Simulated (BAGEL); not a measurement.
**C5H7N (2-methyl-1H-pyrrole): B3LYP/6-31G(d) (density fitting with cc-pvqz-jkfit, spherical functions)**

What is the energy change on altering one bond length of C5H7N (2-methyl-1H-pyrrole) at B3LYP/6-31G* (density fitting with cc-pvqz-jkfit, spherical functions)? 

The results are computed with BAGEL 1.2.2.

2 further runs of the same task are left out: 1 that didn't finish, 1 set aside as unsound or not needed. Runs told in other sessions of the task aren't counted.

**1. The structure to begin with**

The species is C5H7N (13 atoms), meant as a singlet with charge 0. As SMILES, `Cc1ccc[nH]1`. Geometry: relaxed at PBE0-D4/def2-TZVP.

Bond lengths: C1–C2 1.484 Å, C2–C3 1.373 Å, C3–C4 1.418 Å, C4–C5 1.369 Å, C2–N6 1.366 Å, C5–N6 1.366 Å, C1–H7 1.090 Å, C1–H8 1.095 Å, C1–H9 1.095 Å, C3–H10 1.079 Å, C4–H11 1.079 Å, C5–H12 1.078 Å, N6–H13 1.004 Å. Some angles: C1–C2–C3 131.1°, C1–C2–N6 122.0°, C3–C2–N6 106.9°, C2–C3–C4 107.9°, C3–C4–C5 107.2°, C4–C5–N6 107.6°, C2–N6–C5 110.5°, C2–C1–H7 109.7°, C2–C1–H8 112.1°, C2–C1–H9 112.1°.

**2. The energy at B3LYP/6-31G(d) (density fitting with cc-pvqz-jkfit, spherical functions)**

Contents of input.json:

```json
{ "bagel": [

{
  "title": "molecule",
  "basis": "6-31gs.json",
  "df_basis": "cc-pvqz-jkfit",
  "angstrom": true,
  "geometry": [
    { "atom": "C", "xyz": [      -0.349910,      -0.743020,       1.739150 ] },
    { "atom": "C", "xyz": [      -0.027810,      -0.213960,       0.390360 ] },
    { "atom": "C", "xyz": [       0.946110,      -0.570620,      -0.509790 ] },
    { "atom": "C", "xyz": [       0.809510,       0.259290,      -1.651460 ] },
    { "atom": "C", "xyz": [      -0.244690,       1.100250,      -1.416530 ] },
    { "atom": "N", "xyz": [      -0.741230,       0.802960,      -0.178710 ] },
    { "atom": "H", "xyz": [       0.342250,      -1.545050,       1.995040 ] },
    { "atom": "H", "xyz": [      -1.364040,      -1.152820,       1.788600 ] },
    { "atom": "H", "xyz": [      -0.265600,       0.026450,       2.513510 ] },
    { "atom": "H", "xyz": [       1.678550,      -1.348750,      -0.358060 ] },
    { "atom": "H", "xyz": [       1.415820,       0.241350,      -2.543370 ] },
    { "atom": "H", "xyz": [      -0.678780,       1.878880,      -2.022560 ] },
    { "atom": "H", "xyz": [      -1.520190,       1.265030,       0.253820 ] }
  ]
},

{ "title": "ks", "xc_func": "b3lyp", "charge": 0 },

{ "title": "print", "file": "orbitals.molden", "orbitals": true }

]}
```

The basis set 6-31G* is read from a file made from the Basis Set Exchange's data (not shown).

Run with:

```
$ BAGEL_NUM_THREADS=1 BAGEL input.json > input.out
```

Output:

```text
* using 1 threads per process

  ===============================================================
  ===============================================================

  *** Geometry ***

  { "atom" : "C", "xyz" : [     -0.661234,     -1.404104,      3.286517 ] },
  { "atom" : "C", "xyz" : [     -0.052553,     -0.404326,      0.737673 ] },
  { "atom" : "C", "xyz" : [      1.787889,     -1.078316,     -0.963363 ] },
  { "atom" : "C", "xyz" : [      1.529752,      0.489987,     -3.120807 ] },
  { "atom" : "C", "xyz" : [     -0.462397,      2.079171,     -2.676854 ] },
  { "atom" : "N", "xyz" : [     -1.400722,      1.517374,     -0.337713 ] },
  { "atom" : "H", "xyz" : [      0.646759,     -2.919721,      3.770079 ] },
  { "atom" : "H", "xyz" : [     -2.577662,     -2.178514,      3.379964 ] },
  { "atom" : "H", "xyz" : [     -0.501911,      0.049983,      4.749846 ] },
  { "atom" : "H", "xyz" : [      3.172000,     -2.548768,     -0.676635 ] },
  { "atom" : "H", "xyz" : [      2.675512,      0.456085,     -4.806273 ] },
  { "atom" : "H", "xyz" : [     -1.282708,      3.550569,     -3.822084 ] },
  { "atom" : "H", "xyz" : [     -2.872743,      2.390560,      0.479650 ] },

  Number of auxiliary basis functions:      993

  Since a DF basis is specified, we compute 2- and 3-index integrals:
    o Being stored without compression. Storage requirement is 0.076 GB

  Number of basis functions:       98
  Number of electrons      :       44

    * METHOD: MOLECULE                             2.23

  *** Kohn-Sham DFT ***

    * Removing 27414 points whose weight is below 1.00e-10
    * Grid points: 166364

  === Nuclear Repulsion ===
   222.8665590274

       - DIIS with orbital gradients will be used.

  === KS iteration (b3lyp / 6-31gs.json) ===
      0       -194.19603988          0.16733242           1.14
      1       -152.50082291          0.13835621           1.11
      2       -150.78375671          0.18549608           1.11
      3       -225.47813330          0.12406929           1.10
      4       -221.75100029          0.14908105           1.11
      5       -237.84150062          0.09253746           1.11
      6       -237.83076772          0.11345084           1.10
      7       -119.36061194          0.25761084           1.10
      8       -220.63119438          0.17233582           1.11
      9       -245.71191689          0.06021434           1.11
     10       -248.45222977          0.03970607           1.11
     11       -249.25208721          0.01898726           1.10
     12       -249.45427436          0.00635446           1.11
     13       -249.47290288          0.00337187           1.11
     14       -249.48016428          0.00082837           1.11
     15       -249.48055446          0.00032779           1.11
     16       -249.48062342          0.00005540           1.11
     17       -249.48062519          0.00001653           1.11
     18       -249.48062534          0.00000663           1.11
     19       -249.48062536          0.00000394           1.11
     20       -249.48062536          0.00000146           1.10
     21       -249.48062537          0.00000028           1.11
     22       -249.48062537          0.00000013           1.11
     23       -249.48062537          0.00000003           1.11
     24       -249.48062537          0.00000001           1.11
    * SCF iteration converged.

    * Permanent dipole moment:
           (    0.587594,    -0.290841,    -0.419943) a.u.

    * METHOD: KS                                  29.54

    * METHOD: PRINT                                0.03

  ===============================================================
```

It took 32 s on 1 thread of Arm Neoverse N1, shared host; peak memory 0.75 GiB.

**3. The distorted shape at the same level**

Contents of input.json:

```json
{ "bagel": [

{
  "title": "molecule",
  "basis": "6-31gs.json",
  "df_basis": "cc-pvqz-jkfit",
  "angstrom": "true",
  "geometry": [
    { "atom": "C", "xyz": [      -0.834942,      -0.728668,       2.452654 ] },
    { "atom": "C", "xyz": [      -0.512842,      -0.199608,       1.103864 ] },
    { "atom": "C", "xyz": [       0.461078,      -0.556268,       0.203714 ] },
    { "atom": "C", "xyz": [       0.324478,       0.273642,      -0.937956 ] },
    { "atom": "C", "xyz": [      -0.729722,       1.114602,      -0.703026 ] },
    { "atom": "N", "xyz": [      -1.226262,       0.817312,       0.534794 ] },
    { "atom": "H", "xyz": [      -0.142782,      -1.530698,       2.708544 ] },
    { "atom": "H", "xyz": [      -1.849072,      -1.138468,       2.502104 ] },
    { "atom": "H", "xyz": [      -0.750632,       0.040802,       3.227014 ] },
    { "atom": "H", "xyz": [       1.193518,      -1.334398,       0.355444 ] },
    { "atom": "H", "xyz": [       1.415820,       0.241350,      -2.543370 ] },
    { "atom": "H", "xyz": [      -1.163812,       1.893232,      -1.309056 ] },
    { "atom": "H", "xyz": [      -2.005222,       1.279382,       0.967324 ] }
  ]
},

{ "title": "ks", "xc_func": "b3lyp" },

{ "title": "print", "file": "orbitals.molden", "orbitals": "true" }

]}
```

The basis set 6-31G* is read from a file made from the Basis Set Exchange's data (not shown).

Run with:

```
$ BAGEL_NUM_THREADS=1 BAGEL input.json > input.out
```

Output:

```text
* using 1 threads per process

  ===============================================================
  ===============================================================

  *** Geometry ***

  { "atom" : "C", "xyz" : [     -1.577812,     -1.376983,      4.634844 ] },
  { "atom" : "C", "xyz" : [     -0.969131,     -0.377204,      2.086001 ] },
  { "atom" : "C", "xyz" : [      0.871311,     -1.051194,      0.384964 ] },
  { "atom" : "C", "xyz" : [      0.613175,      0.517108,     -1.772480 ] },
  { "atom" : "C", "xyz" : [     -1.378975,      2.106293,     -1.328527 ] },
  { "atom" : "N", "xyz" : [     -2.317299,      1.544496,      1.010614 ] },
  { "atom" : "H", "xyz" : [     -0.269819,     -2.892600,      5.118406 ] },
  { "atom" : "H", "xyz" : [     -3.494240,     -2.151393,      4.728291 ] },
  { "atom" : "H", "xyz" : [     -1.418489,      0.077105,      6.098173 ] },
  { "atom" : "H", "xyz" : [      2.255422,     -2.521647,      0.671692 ] },
  { "atom" : "H", "xyz" : [      2.675512,      0.456085,     -4.806273 ] },
  { "atom" : "H", "xyz" : [     -2.199286,      3.577690,     -2.473757 ] },
  { "atom" : "H", "xyz" : [     -3.789320,      2.417682,      1.827977 ] },

  Number of auxiliary basis functions:      993

  Since a DF basis is specified, we compute 2- and 3-index integrals:
    o Being stored without compression. Storage requirement is 0.076 GB

  Number of basis functions:       98
  Number of electrons      :       44

    * METHOD: MOLECULE                             2.21

  *** Kohn-Sham DFT ***

    * Removing 26596 points whose weight is below 1.00e-10
    * Grid points: 167182

  === Nuclear Repulsion ===
   220.1480204239

       - DIIS with orbital gradients will be used.

  === KS iteration (b3lyp / 6-31gs.json) ===
      0       -194.16845941          0.16655479           1.13
      1       -151.22068862          0.13457610           1.10
      2       -149.23665844          0.18243926           1.10
      3       -223.91250466          0.12728600           1.10
      4       -220.46963605          0.14242367           1.10
      5       -235.48315900          0.10020857           1.10
      6       -234.58486230          0.10633093           1.10
      7       -117.00124208          0.23715786           1.10
      8       -229.96203964          0.13897000           1.10
      9       -246.73342760          0.06030827           1.10
     10       -246.11139090          0.06298839           1.10
     11       -249.16579322          0.01591634           1.10
     12       -249.23681308          0.01290039           1.10
     13       -249.33484135          0.00384843           1.10
     14       -249.34420325          0.00153273           1.11
     15       -249.34596640          0.00039087           1.11
     16       -249.34605510          0.00011391           1.11
     17       -249.34605891          0.00007826           1.11
     18       -249.34606316          0.00002048           1.11
     19       -249.34606343          0.00000746           1.12
     20       -249.34606344          0.00000603           1.11
     21       -249.34606346          0.00000352           1.12
     22       -249.34606347          0.00000044           1.10
     23       -249.34606347          0.00000013           1.11
     24       -249.34606347          0.00000010           1.10
     25       -249.34606347          0.00000003           1.11
     26       -249.34606347          0.00000001           1.10
    * SCF iteration converged.

    * Permanent dipole moment:
           (    0.803432,    -0.276597,    -0.771044) a.u.

    * METHOD: KS                                  31.62

    * METHOD: PRINT                                0.04

  ===============================================================
```

It took 34 s on 1 thread of Arm Neoverse N1, shared host; peak memory 0.76 GiB.

**4. What came out**

At B3LYP/6-31G* (density fitting with cc-pvqz-jkfit, spherical functions):

| quantity | value |
| --- | --- |
| first shape: total energy | -249.48063 Eh |
| first shape: dipole moment | 1.98 D |
| first shape: HOMO energy | -5.23 eV |
| first shape: LUMO energy | 1.46 eV |
| first shape: HOMO–LUMO gap | 6.69 eV |
| distorted shape: total energy | -249.34606 Eh |
| distorted shape: dipole moment | 2.92 D |
| distorted shape: HOMO energy | -5.50 eV |
| distorted shape: LUMO energy | -1.53 eV |
| distorted shape: HOMO–LUMO gap | 3.97 eV |
| energy change with the C4–H11 bond stretched from 1.079 to 1.942 Å | 3.662 eV |

In words: One bond (distorted shape) is far stretched, which a spin-restricted single reference describes badly; a broken-symmetry solution may lie lower. With the C4–H11 bond stretched from 1.079 to 1.942 Å the energy rises by 3.66 eV (84 kcal/mol). The first shape isn't relaxed at this level, so the change isn't measured from a minimum. A restricted reference can't describe the breaking bond well at this length.
